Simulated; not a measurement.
Job for the program: R-CCSD(T)/aug-cc-pV(D+d)Z on CH3Cl (SMILES CCl) with ghost functions. Files ending in .json are basis or fitting sets from the Basis Set Exchange.

Input:
```yaml
crystal:
  periodic: [false, false, false]
  atoms:
    - {symbol: C, position_ang: [0.49287274, 0.36851657, 3.91508843]}
    - {symbol: Cl, position_ang: [-0.76649666, -0.89924507, 3.73131800]}
    - {symbol: H, position_ang: [0.06097768, 1.19747109, 4.46765888]}
    - {symbol: H, position_ang: [1.32826172, -0.06031537, 4.46030667]}
    - {symbol: H, position_ang: [0.79855871, 0.68266889, 2.92201754]}
basis:
  gaussian:
    orbitals: aug-cc-pV_D+d_Z.json
    ghost_atoms:
      - {symbol: C, position_ang: [0.54158541, -0.47513715, 0.21440206]}
      - {symbol: C, position_ang: [-0.39644416, 0.46075376, 0.22515610]}
      - {symbol: H, position_ang: [0.53829570, -1.28306080, 0.93615322]}
      - {symbol: H, position_ang: [1.34178418, -0.47278051, -0.51613677]}
      - {symbol: H, position_ang: [-0.40370765, 1.26947999, -0.49598543]}
      - {symbol: H, position_ang: [-1.19576630, 0.44792732, 0.95627562]}
magnetization: {spin_polarized: false}
correlation: {method: ccsd_t, electrons: outside_noble_gas}
scf: {lower_state_search: off}
```

Program output:

```
WARN dft: RAYON_NUM_THREADS=1 ignored (pool sized by the plan → 1); use --threads N
Functional definition: HF
these checks for a lower state are left out or cut short: stability, starts, cluster_reference, orbital_swaps, neighbouring_geometries, increment
integrals: 0.47 GiB planned
1376 factors; integrals over basis functions are off by at most 8.3e-4 eV
mean field: 0.39 GiB planned
mean field evaluation 1: about -13581.1795 eV, gradient 1.5e1 eV
mean field evaluation 2: about -13581.1799 eV, gradient 1.5e1 eV
mean field evaluation 4: about -13581.8551 eV, gradient 1.7e0 eV
mean field evaluation 8: about -13581.8652 eV, gradient 3.7e-5 eV
mean field -13581.86520394 eV, -499.1243401258 hartree, gradient 1.3e-6 eV, S^2 0.000000; 0 other end points of the search recorded, 0 dependent functions left out
6 core orbitals not correlated
reference -13581.86520394 eV, -499.1243401258 hartree; 7, 7 occupied and 151, 151 virtual orbitals, 1376 factors
second order -8.35694991 eV of doubles, -0.00000000 eV of singles
coupled cluster: 1.34 GiB planned
cycle   1  -8.95625145 eV  change   -6.0e-1 eV  update   5.8e-2
cycle   2  -9.17852549 eV  change   -2.2e-1 eV  update   1.7e-2
cycle   3  -9.20807317 eV  change   -3.0e-2 eV  update   5.7e-3
cycle   4  -9.20801991 eV  change    5.3e-5 eV  update   1.4e-3
cycle   5  -9.20799751 eV  change    2.2e-5 eV  update   3.7e-4
cycle   6  -9.20804369 eV  change   -4.6e-5 eV  update   1.2e-4
cycle   7  -9.20807000 eV  change   -2.6e-5 eV  update   3.6e-5
cycle   8  -9.20808106 eV  change   -1.1e-5 eV  update   1.1e-5
perturbative correction -0.27473340 eV, -0.0100962664 hartree
Total energy: -13591.34801840 eV, -499.4728271295 hartree
Checks for a lower state left out: stability, starts, cluster_reference, orbital_swaps, neighbouring_geometries, increment
```

The calculation finished and met its thresholds.

Cost: very roughly 23 core-seconds.
